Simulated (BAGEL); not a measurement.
**One shape, several levels: doublet BPH4Cl**

Aim: a comparison of 3 runs (ROHF/6-31G*, UHF/6-31G*, ROHF/aug-cc-pVDZ) of doublet BPH4Cl. 

The results are computed with BAGEL 1.2.2.

### Step 1. The system as given

BPH4Cl has 7 atoms, charge 0, and is taken as a doublet. As SMILES of the parent species, `P[BH2-]Cl`. The coordinates come from a GFN2-xTB relaxation. This is one conformer, not always the lowest. That shape belongs to the parent species and isn't relaxed for this state.

Bond lengths: P1–B2 1.984 Å, B2–Cl3 1.855 Å, P1–H4 1.383 Å, P1–H5 1.384 Å, B2–H6 1.199 Å, B2–H7 1.201 Å. Angles: P1–B2–Cl3 106.9°, P1–B2–H6 110.8°, P1–B2–H7 108.7°, Cl3–B2–H6 108.2°, Cl3–B2–H7 108.1°, B2–P1–H4 98.3°, B2–P1–H5 96.7°, H6–B2–H7 113.9°, H4–P1–H5 91.2°.

### Step 2. A single-point energy at ROHF/6-31G(d) (density fitting with qzvpp-jkfit, spherical functions) (run 1)

Input file input.json:

```json
{ "bagel" : [

{
  "title" : "molecule",
  "basis" : "6-31gs.json",
  "df_basis" : "qzvpp-jkfit",
  "angstrom" : "true",
  "geometry" : [
    { "atom" : "P", "xyz" : [      -1.254890,       0.303230,      -0.113500 ] },
    { "atom" : "B", "xyz" : [       0.635280,      -0.030820,       0.389500 ] },
    { "atom" : "Cl", "xyz" : [       0.664850,      -1.615020,       1.354400 ] },
    { "atom" : "H", "xyz" : [      -1.363360,      -0.640060,      -1.119330 ] },
    { "atom" : "H", "xyz" : [      -1.001300,       1.302730,      -1.037310 ] },
    { "atom" : "H", "xyz" : [       1.315820,      -0.173880,      -0.586990 ] },
    { "atom" : "H", "xyz" : [       1.003600,       0.853800,       1.113230 ] }
  ]
},

{ "title" : "rohf", "nopen" : 1 },

{ "title" : "print", "file" : "orbitals.molden", "orbitals" : "true" }

]}
```

The basis set 6-31G* is read from a file made from the Basis Set Exchange's data (not shown).

Run with:

```
$ BAGEL_NUM_THREADS=1 BAGEL input.json > input.out
```

Log:

```text
* using 1 threads per process

  ===============================================================
  ===============================================================

  *** Geometry ***

  { "atom" : "P", "xyz" : [     -2.371398,      0.573022,     -0.214484 ] },
  { "atom" : "B", "xyz" : [      1.200505,     -0.058241,      0.736048 ] },
  { "atom" : "Cl", "xyz" : [      1.256384,     -3.051945,      2.559445 ] },
  { "atom" : "H", "xyz" : [     -2.576377,     -1.209538,     -2.115227 ] },
  { "atom" : "H", "xyz" : [     -1.892183,      2.461803,     -1.960232 ] },
  { "atom" : "H", "xyz" : [      2.486539,     -0.328586,     -1.109250 ] },
  { "atom" : "H", "xyz" : [      1.896529,      1.613448,      2.103700 ] },

  Number of auxiliary basis functions:      403

  Since a DF basis is specified, we compute 2- and 3-index integrals:
    o Being stored without compression. Storage requirement is 0.011 GB

  Number of basis functions:       58
  Number of electrons      :       41

    * METHOD: MOLECULE                             0.12

  *** Open-shell HF ***

  === Nuclear Repulsion ===
   125.2316167133

      * DIIS with orbital gradients will be used.

  === ROHF iteration (6-31gs.json) ===
      0       -827.08339792          0.02235040           0.05
      1       -827.14254792          0.00677624           0.05
      2       -827.15028694          0.00274279           0.05
      3       -827.15218949          0.00137034           0.05
      4       -827.15305880          0.00063850           0.05
      5       -827.15337206          0.00023436           0.05
      6       -827.15346402          0.00010764           0.05
      7       -827.15349550          0.00007461           0.05
      8       -827.15349699          0.00004890           0.05
      9       -827.15350125          0.00003074           0.05
     10       -827.15350104          0.00001148           0.05
     11       -827.15351053          0.00000436           0.05
     12       -827.15351426          0.00000167           0.05
     13       -827.15351459          0.00000066           0.05
     14       -827.15351477          0.00000035           0.05
     15       -827.15351482          0.00000010           0.05
     16       -827.15351482          0.00000004           0.05
     17       -827.15351482          0.00000003           0.05
     18       -827.15351482          0.00000002           0.05
     19       -827.15351482          0.00000001           0.05
     20       -827.15351481          0.00000001           0.05
    * SCF iteration converged.

    * S^2 (ROHF) is 0.7500

    * Permanent dipole moment:
           (    1.689523,    -1.101265,     1.110621) a.u.

    * METHOD: ROHF                                 1.13

    * METHOD: PRINT                                0.01

  ===============================================================
```

It took 1.4 s on 1 thread of Arm Neoverse V2, shared host; peak memory 0.082 GiB.

### Step 3. The energy at UHF/6-31G(d) (density fitting with qzvpp-jkfit, spherical functions) (run 2)

Input file hf.json:

```json
{ "bagel": [

{
  "title": "molecule",
  "basis": "6-31gs.json",
  "df_basis": "qzvpp-jkfit",
  "angstrom": "true",
  "geometry": [
    { "atom": "P", "xyz": [   -1.254890,    0.303230,   -0.113500 ] },
    { "atom": "B", "xyz": [    0.635280,   -0.030820,    0.389500 ] },
    { "atom": "Cl", "xyz": [    0.664850,   -1.615020,    1.354400 ] },
    { "atom": "H", "xyz": [   -1.363360,   -0.640060,   -1.119330 ] },
    { "atom": "H", "xyz": [   -1.001300,    1.302730,   -1.037310 ] },
    { "atom": "H", "xyz": [    1.315820,   -0.173880,   -0.586990 ] },
    { "atom": "H", "xyz": [    1.003600,    0.853800,    1.113230 ] }
  ]
},
{ "title": "uhf", "nopen": 1 },
{ "title": "print", "file": "orbitals.molden", "orbitals": "true" }

]}
```

The basis set 6-31G* is read from a file made from the Basis Set Exchange's data (not shown).

Run with:

```
$ BAGEL_NUM_THREADS=1 BAGEL hf.json > hf.out
```

Log:

```text
* using 1 threads per process

  ===============================================================
  ===============================================================

  *** Geometry ***

  { "atom" : "P", "xyz" : [     -2.371398,      0.573022,     -0.214484 ] },
  { "atom" : "B", "xyz" : [      1.200505,     -0.058241,      0.736048 ] },
  { "atom" : "Cl", "xyz" : [      1.256384,     -3.051945,      2.559445 ] },
  { "atom" : "H", "xyz" : [     -2.576377,     -1.209538,     -2.115227 ] },
  { "atom" : "H", "xyz" : [     -1.892183,      2.461803,     -1.960232 ] },
  { "atom" : "H", "xyz" : [      2.486539,     -0.328586,     -1.109250 ] },
  { "atom" : "H", "xyz" : [      1.896529,      1.613448,      2.103700 ] },

  Number of auxiliary basis functions:      403

  Since a DF basis is specified, we compute 2- and 3-index integrals:
    o Being stored without compression. Storage requirement is 0.011 GB

  Number of basis functions:       58
  Number of electrons      :       41

    * METHOD: MOLECULE                             0.12

  *** Open-shell HF ***

  === Nuclear Repulsion ===
   125.2316167133

      * DIIS with orbital gradients will be used.

  === UHF iteration (6-31gs.json) ===
      0       -827.08339792          0.02235040           0.05
      1       -827.14712131          0.00659919           0.05
      2       -827.15527699          0.00251025           0.05
      3       -827.15697159          0.00118420           0.05
      4       -827.15775434          0.00055413           0.05
      5       -827.15805583          0.00026164           0.05
      6       -827.15814345          0.00014026           0.05
      7       -827.15816823          0.00009719           0.05
      8       -827.15818543          0.00005469           0.05
      9       -827.15819061          0.00003486           0.05
     10       -827.15819268          0.00002063           0.05
     11       -827.15819350          0.00000892           0.05
     12       -827.15819363          0.00000226           0.05
     13       -827.15819363          0.00000096           0.05
     14       -827.15819364          0.00000061           0.05
     15       -827.15819364          0.00000039           0.05
     16       -827.15819364          0.00000024           0.05
     17       -827.15819364          0.00000018           0.05
     18       -827.15819364          0.00000015           0.05
     19       -827.15819364          0.00000007           0.05
     20       -827.15819364          0.00000003           0.05
     21       -827.15819364          0.00000001           0.05
     22       -827.15819364          0.00000001           0.05
    * SCF iteration converged.

    * S^2 (UHF) is 0.7693

    * Permanent dipole moment:
           (    1.591448,    -1.065890,     1.106669) a.u.

    * METHOD: UHF                                  1.20

    * METHOD: PRINT                                0.01

  ===============================================================
```

Wall time 1.5 s (1 thread of Arm Neoverse V2, shared host); peak memory 0.082 GiB.

### Step 4. The energy at ROHF/aug-cc-pVDZ (density fitting with qzvpp-jkfit) (run 3)

Input file hf.json:

```json
{ "bagel" : [

{
  "title" : "molecule",
  "basis" : "aug-cc-pvdz.json",
  "df_basis" : "qzvpp-jkfit",
  "angstrom" : true,
  "geometry" : [
    { "atom" : "P", "xyz" : [   -1.254890,    0.303230,   -0.113500 ] },
    { "atom" : "B", "xyz" : [    0.635280,   -0.030820,    0.389500 ] },
    { "atom" : "Cl", "xyz" : [    0.664850,   -1.615020,    1.354400 ] },
    { "atom" : "H", "xyz" : [   -1.363360,   -0.640060,   -1.119330 ] },
    { "atom" : "H", "xyz" : [   -1.001300,    1.302730,   -1.037310 ] },
    { "atom" : "H", "xyz" : [    1.315820,   -0.173880,   -0.586990 ] },
    { "atom" : "H", "xyz" : [    1.003600,    0.853800,    1.113230 ] }
  ]
},
{
  "title" : "rohf",
  "nopen" : 1
},
{
  "title" : "print",
  "file" : "orbitals.molden",
  "orbitals" : true
}

]}
```

The basis set aug-cc-pVDZ is read from a file made from the Basis Set Exchange's data (not shown).

Run with:

```
$ BAGEL_NUM_THREADS=1 BAGEL hf.json > hf.out
```

Log:

```text
* using 1 threads per process

  ===============================================================
  ===============================================================

  *** Geometry ***

  { "atom" : "P", "xyz" : [     -2.371398,      0.573022,     -0.214484 ] },
  { "atom" : "B", "xyz" : [      1.200505,     -0.058241,      0.736048 ] },
  { "atom" : "Cl", "xyz" : [      1.256384,     -3.051945,      2.559445 ] },
  { "atom" : "H", "xyz" : [     -2.576377,     -1.209538,     -2.115227 ] },
  { "atom" : "H", "xyz" : [     -1.892183,      2.461803,     -1.960232 ] },
  { "atom" : "H", "xyz" : [      2.486539,     -0.328586,     -1.109250 ] },
  { "atom" : "H", "xyz" : [      1.896529,      1.613448,      2.103700 ] },

  Number of auxiliary basis functions:      403

  Since a DF basis is specified, we compute 2- and 3-index integrals:
    o Being stored without compression. Storage requirement is 0.041 GB

  Number of basis functions:      113
  Number of electrons      :       41

    * METHOD: MOLECULE                             0.16

  *** Open-shell HF ***

  === Nuclear Repulsion ===
   125.2316167133

      * DIIS with orbital gradients will be used.

  === ROHF iteration (aug-cc-pvdz.json) ===
      0       -826.88187670          0.04230358           0.12
      1       -827.12062734          0.02329928           0.12
      2       -827.18384837          0.01122600           0.12
      3       -827.20416613          0.00185661           0.12
      4       -827.20665265          0.00096740           0.12
      5       -827.20761440          0.00056101           0.12
      6       -827.20802026          0.00020712           0.12
      7       -827.20811155          0.00013312           0.11
      8       -827.20814405          0.00009343           0.11
      9       -827.20816943          0.00005800           0.12
     10       -827.20817706          0.00002374           0.11
     11       -827.20815620          0.00001112           0.11
     12       -827.20814751          0.00000569           0.11
     13       -827.20814756          0.00000274           0.11
     14       -827.20814615          0.00000095           0.11
     15       -827.20814568          0.00000032           0.12
     16       -827.20814569          0.00000019           0.12
     17       -827.20814573          0.00000011           0.12
     18       -827.20814573          0.00000007           0.11
     19       -827.20814573          0.00000005           0.12
     20       -827.20814573          0.00000002           0.12
     21       -827.20814572          0.00000001           0.12
     22       -827.20814571          0.00000001           0.11
    * SCF iteration converged.

    * S^2 (ROHF) is 0.7500

    * Permanent dipole moment:
           (    1.553426,    -1.039658,     1.054494) a.u.

    * METHOD: ROHF                                 2.81

    * METHOD: PRINT                                0.02

  ===============================================================
```

Run time: 3.3 s. Hardware: 1 thread of Arm Neoverse V2, shared host; peak memory 0.13 GiB.

### Step 5. Overview of the runs

```tsv
run	level	energy (Eh)	dipole moment (D)	⟨S²⟩	wall time
1	ROHF/6-31G* (density fitting with qzvpp-jkfit, spherical functions)	-827.153515	5.85	0.750	1.4 s
2	UHF/6-31G* (density fitting with qzvpp-jkfit, spherical functions)	-827.158194	5.62	0.769	1.5 s
3	ROHF/aug-cc-pVDZ (density fitting with qzvpp-jkfit)	-827.208146	5.45	0.750	3.3 s
```

### Step 6. What came out

| quantity | value |
| --- | --- |
| run 3: total energy | -827.20815 Eh |
| run 3: dipole moment | 5.45 D |
| run 3: ⟨S²⟩ | 0.750 |

What this shows: The dipole moment (its size) runs from 5.45 D (ROHF/aug-cc-pVDZ) to 5.85 D (ROHF/6-31G*). All runs together took 6.2 s, the longest 3.3 s.
